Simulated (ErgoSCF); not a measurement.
# CH2S (methanethial): levels of theory compared

Wanted: a comparison of 5 runs (HF/STO-3G, HF/def2-SVP, B3LYP/def2-SVP, PBE0/def2-SVP, PBE0/def2-TZVP) of CH2S (methanethial). 

The results are computed with ErgoSCF 3.8.

### Step 1. Starting point

CH2S has 4 atoms, charge 0, and is taken as a singlet. SMILES: `C=S`. The shape is that of a GFN2-xTB optimisation.

Bond lengths: C1–S2 1.605 Å, C1–H3 1.082 Å, C1–H4 1.082 Å. Angles: S2–C1–H3 121.6°, S2–C1–H4 121.6°, H3–C1–H4 116.8°.

### Step 2. The energy at HF/STO-3G (run 1)

Input file input.ego:

```
set_nthreads("env")
molecule_inline Angstrom
C       -0.103460      -0.036520      -0.043170
S        1.306350       0.455340       0.546390
H       -0.966820      -0.175180       0.594040
H       -0.236060      -0.243640      -1.097260
EOF
tmpdir = "."
scf.output_mulliken_pop = 1
scf.use_diagonalization = 1
basis = "STO-3G"
scf.max_number_of_iterations = 120
run "HF"
```

The basis set STO-3G is read from a file made from the Basis Set Exchange's data (not shown).

Run with:

```bash
$ ergo < input.ego
```

The program printed:

```text
[...]
INSC SCF_general constructor, number of basis functions: 16
[...]
INSC Energy   1 =       -381.49181835533
[...]
INDE E_LUMO =          0.21185640947
[...]
INSC Energy  11 =       -431.66954587693  ( diff     -0.000000000001933 )
[...]
RESC CONVERGED after  11 iterations.
RESC FINAL ENERGY:       -431.66954587693
[...]
INSC SCF: dipole_moment_x [atomic units] =      -0.30237518
INSC SCF: dipole_moment_y [atomic units] =      -0.10514979
INSC SCF: dipole_moment_z [atomic units] =      -0.12643754
[...]
```

It took 0.85 s on 1 thread of Arm Neoverse V1, shared host; peak memory 0.26 GiB.

### Step 3. A single-point energy at HF/def2-SVP (run 2)

Input file input.ego:

```
set_nthreads(1)
molecule_inline
C  -0.19551106 -0.06901280 -0.08157948
S  2.46864372 0.86046789 1.03252746
H  -1.82702501 -0.33104222 1.12257291
H  -0.44608875 -0.46041287 -2.07352089
EOF
basis = "def2-SVP"
scf.use_diagonalization = 1
tmpdir = "."
scf.output_mulliken_pop = 1
scf.max_number_of_iterations = 120
run "HF"
```

The basis set def2-SVP is read from a file made from the Basis Set Exchange's data (not shown).

Run with:

```bash
$ ergo input.ego
```

The program printed:

```text
[...]
INSC SCF_general constructor, number of basis functions: 42
[...]
INSC Energy   1 =       -194.83707922468
[...]
INDE E_LUMO =          0.05788008238
[...]
INSC Energy  22 =       -436.36779490545  ( diff     -0.000000000001194 )
[...]
RESC CONVERGED after  22 iterations.
RESC FINAL ENERGY:       -436.36779490545
[...]
INSC SCF: dipole_moment_x [atomic units] =      -0.70595723
INSC SCF: dipole_moment_y [atomic units] =      -0.24576921
INSC SCF: dipole_moment_z [atomic units] =      -0.29520284
[...]
```

Run time: 5.4 s. Hardware: 1 thread of Arm Neoverse V1, shared host; peak memory 0.26 GiB.

Run 3 isn't shown in full; the table further down has it.

### Step 4. The energy at PBE0/def2-SVP (run 4)

Input file mol.xyz:

```xyz
4

C     -0.103460    -0.036520    -0.043170
S      1.306350     0.455340     0.546390
H     -0.966820    -0.175180     0.594040
H     -0.236060    -0.243640    -1.097260
```

Input file input.ego:

```
set_nthreads(1)
molecule "mol.xyz"
scf.use_diagonalization = 1
XC.sparse_mode = 0
basis = "def2-SVP"
scf.output_mulliken_pop = 1
XC.radint = 1e-11
tmpdir = "."
XC.angint = 41
scf.max_number_of_iterations = 120
run "PBE0"
```

The basis set def2-SVP is read from a file made from the Basis Set Exchange's data (not shown).

Run with:

```bash
$ ergo < input.ego
```

The program printed:

```text
[...]
INDF Weighted mixed functional:
[...]
INSC Energy   1 =       -200.10618040329
[...]
INDE E_LUMO =         -0.08686556524
[...]
INSC Energy  30 =       -437.11420135511  ( diff     -0.000000000000796 )
[...]
RESC CONVERGED after  30 iterations.
RESC FINAL ENERGY:       -437.11420135511
[...]
INSC SCF: dipole_moment_x [atomic units] =      -0.58468123
INSC SCF: dipole_moment_y [atomic units] =      -0.20346572
INSC SCF: dipole_moment_z [atomic units] =      -0.24447627
[...]
```

It took 11 s on 1 thread of Arm Neoverse V1, shared host; peak memory 0.26 GiB.

### Step 5. A single-point energy at PBE0/def2-TZVP (run 5)

Input file input.ego:

```
# CH2S, PBE0
set_nthreads("env")
molecule_inline Angstrom
C     -0.103460    -0.036520    -0.043170
S      1.306350     0.455340     0.546390
H     -0.966820    -0.175180     0.594040
H     -0.236060    -0.243640    -1.097260
EOF
XC.angint = 41
scf.output_mulliken_pop = 1
XC.sparse_mode = 0
charge = 0
tmpdir = "."
XC.radint = 1e-11
scf.use_diagonalization = 1
scf.max_number_of_iterations = 120
basis = "def2-TZVP"
run "PBE0"
```

The basis set def2-TZVP is read from a file made from the Basis Set Exchange's data (not shown).

Run with:

```bash
$ ergo input.ego
```

The program printed:

```text
[...]
INDF Weighted mixed functional:
[...]
INSC Energy   1 =       -155.34669687381
[...]
INDE E_LUMO =         -0.09356714508
[...]
INSC Energy  15 =       -437.29724789099  ( diff     -0.000000000014097 )
[...]
RESC CONVERGED after  15 iterations.
RESC FINAL ENERGY:       -437.29724789099
[...]
INSC SCF: dipole_moment_x [atomic units] =      -0.60639984
INSC SCF: dipole_moment_y [atomic units] =      -0.21105574
INSC SCF: dipole_moment_z [atomic units] =      -0.25355716
[...]
```

Wall time 40 s (1 thread of Arm Neoverse V1, shared host); peak memory 0.26 GiB.

### Step 6. All runs side by side

```csv
run,level,integration grid,radint,energy (Eh),dipole moment (D),wall time
1,HF/STO-3G,–,–,-431.669546,0.87,0.85 s
2,HF/def2-SVP,–,–,-436.367795,2.04,5.4 s
3,B3LYP/def2-SVP,Turbo,1e-11,-437.323260,1.59,8.4 s
4,PBE0/def2-SVP,Turbo,1e-11,-437.114201,1.69,11 s
5,PBE0/def2-TZVP,Turbo,1e-11,-437.297248,1.75,40 s
```

### Step 7. What came out

```
            quantity          value
 run 5: total energy  -437.29725 Eh
run 5: dipole moment         1.75 D
```

**Reading.** The dipole moment (its size) runs from 0.87 D (HF/STO-3G) to 2.04 D (HF/def2-SVP). Totals of different functionals can't be ranked against each other. In run 1 the basis is minimal, so the values are rough. All runs together took 65 s, the longest 40 s.
